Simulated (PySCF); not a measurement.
# C₅H₆S: reorganisation energies

What do calculations give for the reorganisation energies of C₅H₆S (`Cc1ccsc1`)?

Computed with PySCF 2.14.0 and routines of our own; the level stands in each step. Atoms count from 0.

## (1) The system as given

12 atoms, charge 0, multiplicity 1; geometry from: GFN2-xTB.

## (2) Relaxing the molecule at LC-wPBE/6-31G*

What the job is given:

```
{"job": {"xc": "LC-wPBE", "basis": "6-31G*", "grid": 1, "kind": "geom"}, "charge": 0, "multiplicity": 1}
C     -1.714659     0.215386     0.116123
C     -0.260020    -0.109199     0.032633
C      0.749959     0.870270    -0.171083
C      1.997030     0.343805    -0.211785
S      1.983757    -1.363048    -0.001008
C      0.268450    -1.356023     0.140546
H     -2.301883    -0.685999     0.270890
H     -2.046719     0.698122    -0.802411
H     -1.899987     0.901419     0.941973
H      0.540477     1.919394    -0.282010
H      2.931726     0.848634    -0.353541
H     -0.246932    -2.283446     0.293647
```

Started as:

```console
OMP_NUM_THREADS=1 python excited_run.py task.json out
```

The driver reads the jobs from task.json and runs them one after another.

Output:

```text
step   0  E = -592.04262975  max force = 0.009523
step   1  E = -592.04329522  max force = 0.001584
step   2  E = -592.04330747  max force = 0.000898
step   3  E = -592.04331687  max force = 0.000587
step   4  E = -592.04331647  max force = 0.000568
step   5  E = -592.04331826  max force = 0.000181
optimisation converged
```

Wall time 46 s (1 thread of Arm Neoverse V1, shared host).

The steps of the relaxation:

| step | energy from step 0 (eV) | largest force component (eV/Å) |
| --- | --- | --- |
| 0 | 0.0000 | 0.4897 |
| 1 | -0.0181 | 0.0815 |
| 2 | -0.0184 | 0.0462 |
| 3 | -0.0187 | 0.0302 |
| 4 | -0.0187 | 0.0292 |
| 5 | -0.0187 | 0.0093 |

Distances of close pairs at the start and the end, largest changes first:

| bond | before (Å) | after (Å) | change (Å) |
| --- | --- | --- | --- |
| C1–C2 | 1.422 | 1.433 | +0.011 |
| C5–H11 | 1.072 | 1.083 | +0.011 |
| C3–H10 | 1.072 | 1.082 | +0.010 |
| C3–S4 | 1.720 | 1.710 | -0.010 |
| C2–H9 | 1.076 | 1.085 | +0.009 |
| S4–C5 | 1.721 | 1.712 | -0.009 |
| C0–C1 | 1.493 | 1.499 | +0.007 |
| C0–H6 | 1.087 | 1.092 | +0.006 |

The next job starts from the end point, and lists it.

| at the end point | value |
| --- | --- |
| point group (found at 0.08 Å tolerance) | Cs |
| rotational constants (GHz, main isotopes) | 7.029, 2.472, 1.850 |
| dipole moment (D) | 1.01 |

## (3) Relaxation after adding or removing an electron (C₅H₆S+ (doublet)): UKS LC-wPBE/6-31G*

What the job is given:

```
{"job": {"kind": "ionopt", "ions": [1], "xc": "LC-wPBE", "basis": "6-31G*", "grid": 1}, "charge": 1, "multiplicity": 2}
C     -1.878286     0.037882     0.184337
C     -0.421117    -0.286557     0.045657
C      0.601739     0.698125    -0.145622
C      1.843319     0.159763    -0.245647
S      1.805639    -1.545040    -0.113722
C      0.104799    -1.540485     0.081335
H     -2.471180    -0.864929     0.348256
H     -2.259267     0.531445    -0.715308
H     -2.053201     0.712943     1.027859
H      0.404676     1.763358    -0.203788
H      2.781709     0.678516    -0.391246
H     -0.431299    -2.471614     0.214031
```

With the program's defaults for keys left out, this is: UKS LC-wPBE/6-31G* geometry optimisation of the ion from the geometry of its parent, gas phase.

Output:

```text
step       E/Eh        max force   <S^2>
  0    -591.72222287   0.071330   0.7825
  1    -591.72720282   0.020167   0.7865
  2    -591.73120422   0.012723   0.7862
  3    -591.73092875   0.017316   0.7834
  4    -591.73227323   0.003753   0.7848
  5    -591.73227162   0.004126   0.7843
  6    -591.73238577   0.001635   0.7844
  7    -591.73240580   0.000604   0.7843
  8    -591.73241174   0.000314   0.7842
optimisation converged
```

Run time: 2.5 min. Hardware: 1 thread of Arm Neoverse V1, shared host.

Key values:

| quantity | value |
| --- | --- |
| geometry moved (RMSD) | 0.107 Å |
| ⟨S²⟩ | 0.784 |

Bonds of the start that changed most:

| bond | start (Å) | end (Å) |
| --- | --- | --- |
| C5–C1 | 1.360 | 1.441 |
| C1–C2 | 1.433 | 1.390 |
| S4–C5 | 1.712 | 1.678 |
| C2–C3 | 1.357 | 1.384 |
| C3–S4 | 1.710 | 1.733 |
| C0–C1 | 1.499 | 1.483 |

Mulliken spin populations:

| atom | value (e) |
| --- | --- |
| C0 | -0.02 |
| C1 | 0.24 |
| C2 | -0.19 |
| C3 | 0.52 |
| S4 | -0.07 |
| C5 | 0.53 |
| H6 | 0.00 |
| H7 | 0.01 |
| H8 | 0.02 |
| H9 | 0.01 |
| H10 | -0.02 |
| H11 | -0.03 |

Orbitals, density, ELF and potential are computed afterwards from the orbital file.

ELF in a plane through or near 10 of the atoms.

Ten even steps from ' ' (0.00) to '@' (1.00):
```
                                                        
                                                        
                                                        
            ..::::..      --%%%%++..                    
          ..==####++..  ..%%@@@@@@++                    
          ==%%@@@@##++--==@@@@@@@@--                    
          ==%%@@----==%%**==@@@@==    ::++--            
          ..++**::**--%%==++++==    **@@@@@@==          
            ..++**++====++%%@@++::::@@@@@@@@++          
          ..--++****==..::======%%****@@@@**..          
      ..++@@@@@@::--##****%%--**%%::##====::            
      ==@@@@@@@@##**%%..==##**====++****--..            
      ::%%@@@@@@++==++====**::  ::==**++::              
        ..****::    ##@@@@@@++    ..--::..              
                    %%@@@@@@##                          
                    **@@@@@@++                          
                    ..::==::                            
                                                        
                                                        
                                                        
```
The map spans 11.2 Å across and 9.8 Å up, centred on the molecule. Atoms in the plane (x, y in Å): C0 (1.7, -0.3), C1 (0.3, 0.0), C2 (-0.8, -0.9), C3 (-2.0, -0.3), S4 (-1.9, 1.5), C5 (-0.3, 1.4), H6 (2.3, 0.6), H9 (-0.6, -2.0), H10 (-3.0, -0.8), H11 (0.3, 2.3).

log10 of the density (e/Å³) in the same plane.

Values, 10 rows by 14 columns:
```
-4.0 -4.0 -4.0 -4.0 -4.0 -4.0 -4.0 -4.0 -4.0 -4.0 -4.0 -4.0 -4.0 -4.0
-4.0 -4.0 -4.0 -3.3 -2.9 -3.1 -3.1 -2.8 -3.2 -4.0 -4.0 -4.0 -4.0 -4.0
-4.0 -4.0 -3.0 -1.7 -1.0 -1.3 -1.3 -0.6 -1.5 -2.7 -4.0 -4.0 -4.0 -4.0
-4.0 -3.7 -2.3 -0.7  0.5  0.1  0.1  0.2 -1.0 -1.9 -2.0 -3.0 -4.0 -4.0
-4.0 -3.8 -2.5 -1.0  0.1 -0.1  0.0  0.2 -0.6 -0.3 -0.3 -2.0 -3.4 -4.0
-4.0 -3.2 -1.8 -0.3  1.5  0.2  0.1  0.8  0.2  1.4 -0.5 -2.0 -3.4 -4.0
-4.0 -3.3 -1.9 -0.5 -0.5 -0.1  0.4 -0.6 -0.8 -0.4 -1.1 -2.5 -3.9 -4.0
-4.0 -4.0 -3.3 -2.5 -2.2 -1.0 -0.2 -1.3 -2.3 -2.1 -2.5 -3.6 -4.0 -4.0
-4.0 -4.0 -4.0 -4.0 -3.7 -2.6 -2.3 -2.8 -3.9 -4.0 -4.0 -4.0 -4.0 -4.0
-4.0 -4.0 -4.0 -4.0 -4.0 -4.0 -4.0 -4.0 -4.0 -4.0 -4.0 -4.0 -4.0 -4.0
```
The map spans 11.2 Å across and 9.8 Å up, centred on the molecule. Atoms in the plane (x, y in Å): C0 (1.7, -0.3), C1 (0.3, 0.0), C2 (-0.8, -0.9), C3 (-2.0, -0.3), S4 (-1.9, 1.5), C5 (-0.3, 1.4), H6 (2.3, 0.6), H9 (-0.6, -2.0), H10 (-3.0, -0.8), H11 (0.3, 2.3).

On the surface of density 0.002 e/bohr³ the electrostatic potential runs from 4.06 to 5.93 V.

The spin density lies nearest to C3, C5 about 30 % each; C1 15 %; C2 8 % (beta excess).

## (4) Reorganisation energies: UKS LC-wPBE/6-31G*

The job, as its differences from that of step 3:

```diff
@@ -1,2 +1,2 @@
-{"job": {"kind": "ionopt", "ions": [1], "xc": "LC-wPBE", "basis": "6-31G*", "grid": 1}, "charge": 1, "multiplicity": 2}
+{"job": {"kind": "reorg", "ions": [1, -1], "xc": "LC-wPBE", "basis": "6-31G*", "grid": 1}, "charge": 0, "multiplicity": 1}
 C     -1.878286     0.037882     0.184337
```

With the program's defaults for keys left out, this is: UKS LC-wPBE/6-31G* four-point reorganisation energy, gas phase.

Output:

```text
final grid: 47048 points
cycle   1  E = -592.0185523804  dE =  1.361e+00  |g| = 2.468e-01  |ddm| = 3.460e+00
cycle   2  E = -592.0400607501  dE = -2.151e-02  |g| = 1.069e-01  |ddm| = 4.973e-01
cycle   3  E = -592.0423229533  dE = -2.262e-03  |g| = 5.929e-02  |ddm| = 1.639e-01
cycle   4  E = -592.0432753147  dE = -9.524e-04  |g| = 1.041e-02  |ddm| = 7.580e-02
cycle   5  E = -592.0433131210  dE = -3.781e-05  |g| = 3.177e-03  |ddm| = 2.311e-02
cycle   6  E = -592.0433172500  dE = -4.129e-06  |g| = 1.081e-03  |ddm| = 6.062e-03
cycle   7  E = -592.0433181008  dE = -8.508e-07  |g| = 3.433e-04  |ddm| = 2.920e-03
cycle   8  E = -592.0433182328  dE = -1.320e-07  |g| = 1.490e-04  |ddm| = 1.104e-03
cycle   9  E = -592.0433182562  dE = -2.346e-08  |g| = 4.903e-05  |ddm| = 5.152e-04
cycle  10  E = -592.0433182582  dE = -1.958e-09  |g| = 2.772e-05  |ddm| = 1.501e-04
cycle  11  E = -592.0433182585  dE = -3.358e-10  |g| = 6.582e-06  |ddm| = 5.321e-05
converged SCF energy = -592.0433182585

hole transfer: vertical 8.7015 eV, relaxation of the ion converged
  adiabatic 8.4602 eV, lambda(ion) 0.2413, lambda(parent) 0.2415, total 0.4828 eV

electron transfer: vertical -2.0104 eV, relaxation of the ion skipped
```

Run time: 19 s. Hardware: 1 thread of Arm Neoverse V1, shared host.

## (5) What came out

```
                                               quantity                 value
                                            point group                    Cs
                   rotational constants (main isotopes)  7.03, 2.47, 1.85 GHz
     geometry moved (RMSD) (step 3, UKS LC-wPBE/6-31G*)               0.107 Å
hole reorganisation energy (step 4, UKS LC-wPBE/6-31G*)             0.4828 eV
```

The optimisation took 5 steps and gained 0.019 eV; among the close pairs (by a distance rule), C1–C2 changed most, from 1.422 to 1.433 Å. No frequency check was run at this level, so the end point may be a saddle. In step 3 (relaxation after adding or removing an electron), among the bonds C5–C1 changes most, from 1.360 to 1.441 Å.
